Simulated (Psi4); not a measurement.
# CHClF2 (difluorochloromethane): BHLYP/6-311+G(d,p)

Aim: the vertical ionisation energy of CHClF2 (difluorochloromethane) at BHLYP/6-311+G**, from 2 runs. 

The results are computed with Psi4 1.11.

2 further runs of the same task are left out: 2 set aside as unsound or not needed.

## Step 1: The structure to begin with

CHClF2: 5 atoms, total charge 0, spin state singlet. SMILES: `FC(F)Cl`. The shape is that of a PBE0-D4/def2-TZVP optimisation.

Bond lengths: F1–C2 1.334 Å, C2–F3 1.334 Å, C2–Cl4 1.763 Å, C2–H5 1.090 Å. Angles: F1–C2–F3 108.3°, F1–C2–Cl4 109.7°, F3–C2–Cl4 109.7°, F1–C2–H5 110.0°, F3–C2–H5 110.0°, Cl4–C2–H5 109.0°.

## Step 2: Energy and forces at BHLYP/6-311+G(d,p)

Input file chclf2.xyz:

```xyz
5
CHClF2
F      0.038900    -0.568100     1.222300
C      0.109400     0.023600     0.028300
F      0.844200    -0.745900    -0.776900
Cl    -1.511000     0.208900    -0.640800
H      0.568600     1.007800     0.125800
```

Input file job.py:

```python
import psi4

psi4.set_memory(1600000000)
psi4.set_num_threads(1)
psi4.core.set_output_file('psi4.out', False)

with open('chclf2.xyz') as f:
    atoms = ''.join(f.readlines()[2:])
mol = psi4.geometry('0 1\n' + atoms + 'symmetry c1\nno_reorient\nno_com')

options = {'basis': '6-311+G**', 'puream': True, 'e_convergence': 1e-09, 'd_convergence': 1e-08, 'scf_type': 'pk', 'dft_radial_points': 99, 'dft_spherical_points': 590}
psi4.set_options(options)

energy_value = psi4.gradient('bhhlyp')
print('gradient / Eh bohr^-1')
print(energy_value.np.round(6))
```

Run with:

```bash
$ python job.py
```

psi4.out:

```text
[...]
  Running in c1 symmetry.
[...]
  Nuclear repulsion =  168.406744960820134
[...]
  Multiplicity = 1
[...]
  Nalpha       = 21
  Nbeta        = 21
[...]
    Number of basis functions: 102
[...]
   @RKS iter   1:  -698.52307513612948   -2.13116e-01   4.03684e-03 DIIS/ADIIS
[...]
   @RKS iter  11:  -698.57339788329386   -1.02318e-12   6.49059e-09 DIIS
[...]
    Orbital Energies [Eh]
    ---------------------
    Doubly Occupied:
       1A   -102.840173     2A    -25.356232     3A    -25.356190
       4A    -10.834873     5A     -9.917156     6A     -7.570181
       7A     -7.562601     8A     -7.562517     9A     -1.473502
      10A     -1.407110    11A     -1.005714    12A     -0.817222
      13A     -0.698859    14A     -0.686417    15A     -0.650288
      16A     -0.567004    17A     -0.544058    18A     -0.539001
      19A     -0.466306    20A     -0.410654    21A     -0.407654
[...]
  @RKS Final Energy:  -698.57339788329386
   => Energetics <=
    Nuclear Repulsion Energy =            168.4067449608201343
    One-Electron Energy =               -1300.3286992107377955
    Two-Electron Energy =                 461.6508373000121992
    DFT Exchange-Correlation Energy =     -28.3022809333883245
    Empirical Dispersion Energy =           0.0000000000000000
    VV10 Nonlocal Energy =                  0.0000000000000000
    Total Energy =                       -698.5733978832938647
[...]
 Multipole Moments:
 ------------------------------------------------------------------------------------
     Multipole            Electronic (a.u.)      Nuclear  (a.u.)        Total (a.u.)
 ------------------------------------------------------------------------------------
 L = 1.  Multiply by 2.5417464519 to convert [e a0] to [Debye]
 Dipole X            :         31.3871564          -31.2071262            0.1800302
 Dipole Y            :         14.0894064          -13.4648656            0.6245408
 Dipole Z            :         12.4688932          -12.4521613            0.0167318
 Magnitude           :                                                    0.6501862
[...]
  -Total Gradient:
     Atom            X                  Y                   Z
    ------   -----------------  -----------------  -----------------
       1       -0.000812783332    -0.002122854455     0.005706785324
       2       -0.003742248961    -0.003328880459    -0.001282179559
       3        0.003181216048    -0.002977972352    -0.004239998014
       4       -0.001102427333     0.000737241691    -0.000503359927
       5        0.002497842281     0.007706388669     0.000326223797
[...]
```

The script printed:

```text
gradient / Eh bohr^-1
[[-0.000813 -0.002123  0.005707]
 [-0.003742 -0.003329 -0.001282]
 [ 0.003181 -0.002978 -0.00424 ]
 [-0.001102  0.000737 -0.000503]
 [ 0.002498  0.007706  0.000326]]
```

Run time: 29 s. Hardware: 1 thread of Intel Xeon Platinum 8259CL at 2.50GHz (Skylake/Cascade Lake), shared host; peak memory 0.65 GiB.

## Step 3: The doublet cation, same level

Input file input.inp:

```
memory 1600 mb

molecule m {
  1 2
  F      0.038900    -0.568100     1.222300
  C      0.109400     0.023600     0.028300
  F      0.844200    -0.745900    -0.776900
  Cl    -1.511000     0.208900    -0.640800
  H      0.568600     1.007800     0.125800
  units angstrom
  symmetry c1
}

set {
  reference            uks
  puream               true
  e_convergence        1e-09
  d_convergence        1e-08
  scf_type             pk
  dft_radial_points    99
  dft_spherical_points 590
  maxiter              100
}

e = gradient("bhhlyp/6-311+G**")
print_variables()
```

Run with:

```bash
$ psi4 -i input.inp -o input.out -n 1
```

input.out:

```text
[...]
  Running in c1 symmetry.
[...]
  Nuclear repulsion =  168.406744960820134
[...]
  Multiplicity = 2
[...]
  Nalpha       = 21
  Nbeta        = 20
[...]
    Number of basis functions: 102
[...]
   @UKS iter   1:  -698.02961474225117    2.80344e-01   4.45295e-03 DIIS/ADIIS
[...]
   @UKS iter  17:  -698.11235413740428   -5.79803e-12   8.45896e-09 DIIS
[...]
   @S^2 Observed:                7.540589220E-01
[...]
    Orbital Energies [Eh]
    ---------------------
    Alpha Occupied:
       1A   -103.249627     2A    -25.590853     3A    -25.590814
       4A    -11.098606     5A    -10.320827     6A     -7.985403
       7A     -7.967779     8A     -7.960484     9A     -1.707892
      10A     -1.638151    11A     -1.374779    12A     -1.080936
      13A     -0.947623    14A     -0.925168    15A     -0.918786
      16A     -0.822025    17A     -0.800636    18A     -0.780292
      19A     -0.768473    20A     -0.743787    21A     -0.729189
    Alpha Virtual:
      22A     -0.238756    23A     -0.156107    24A     -0.123462
      25A     -0.116050    26A     -0.104335    27A     -0.077824
[...]
  @UKS Final Energy:  -698.11235413740428
   => Energetics <=
    Nuclear Repulsion Energy =            168.4067449608201343
    One-Electron Energy =               -1287.8917690436887824
    Two-Electron Energy =                 449.4812251322408088
    DFT Exchange-Correlation Energy =     -28.1085551867764529
    Empirical Dispersion Energy =           0.0000000000000000
    VV10 Nonlocal Energy =                  0.0000000000000000
    Total Energy =                       -698.1123541374043953
[...]
 Multipole Moments:
 ------------------------------------------------------------------------------------
     Multipole            Electronic (a.u.)      Nuclear  (a.u.)        Total (a.u.)
 ------------------------------------------------------------------------------------
 L = 1.  Multiply by 2.5417464519 to convert [e a0] to [Debye]
 Dipole X            :         -1.3459662            0.3419783           -1.0039879
 Dipole Y            :         -0.4180065            1.6382840            1.2202775
 Dipole Z            :         -0.5051598           -0.0079884           -0.5131482
 Magnitude           :                                                    1.6614421
[...]
  -Total Gradient:
     Atom            X                  Y                   Z
    ------   -----------------  -----------------  -----------------
       1        0.007891705410    -0.016194991747     0.027646681947
       2       -0.068733310335     0.050268313255    -0.032219080757
       3        0.023715565949    -0.019666038490    -0.011669470193
       4        0.027132456165    -0.005723663565     0.011439992366
       5        0.010015661190    -0.008669529267     0.004809526665
[...]
```

Run time: 45 s. Hardware: 1 thread of Intel Xeon Platinum 8259CL at 2.50GHz (Skylake/Cascade Lake), shared host; peak memory 0.65 GiB.

## Step 4: What came out

At BHLYP/6-311+G**:

| quantity | value |
| --- | --- |
| singlet CHClF2: total energy | -698.57340 Eh |
| singlet CHClF2: dipole moment | 1.65 D |
| singlet CHClF2: HOMO energy | -11.09 eV |
| singlet CHClF2: LUMO energy | 0.63 eV |
| singlet CHClF2: HOMO–LUMO gap | 11.73 eV |
| singlet CHClF2: largest force on an atom | 0.417 eV/Å |
| doublet cation: total energy | -698.11235 Eh |
| doublet cation: HOMO energy (highest over α and β) | -19.70 eV |
| doublet cation: LUMO energy (lowest over α and β) | -14.04 eV |
| doublet cation: ⟨S²⟩ | 0.754 |
| doublet cation: largest force on an atom | 4.682 eV/Å |
| vertical ionisation energy (to the doublet cation) | 12.546 eV |

In words: The vertical ionisation energy comes to 12.55 eV (1210 kJ/mol). The largest force (singlet CHClF2) is 0.42 eV/Å: the shape isn't a stationary point for this species at this level. −ε(HOMO) before ionisation, 11.09 eV, is 1.45 eV below this ionisation energy.
